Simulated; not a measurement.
## Lattice constants (Å) in related cells

A. TiB2 (P6/mmm)
B. ZrB2 (P6/mmm)
C. HfB2 (P6/mmm)

Computed with an electronic-structure code (plane waves, PAW), the program's default PAW set. Each column's cells are at rest at that level. Cells are local rest points, mostly with their start's symmetry. Distinct lengths of the conventional cell; for sheets those of the run's cell.

```tsv
cell	PBE	r2SCAN (own geometry)
A	3.032, 3.225	3.025, 3.223
B	3.171, 3.543	3.167, 3.552
C	3.145, 3.487	3.136, 3.480
```

With PBE the first length is lowest for A and highest for B. With r2SCAN (own geometry) the first length is lowest for A and highest for B.

The program is a quantum-chemistry and plane-wave code.
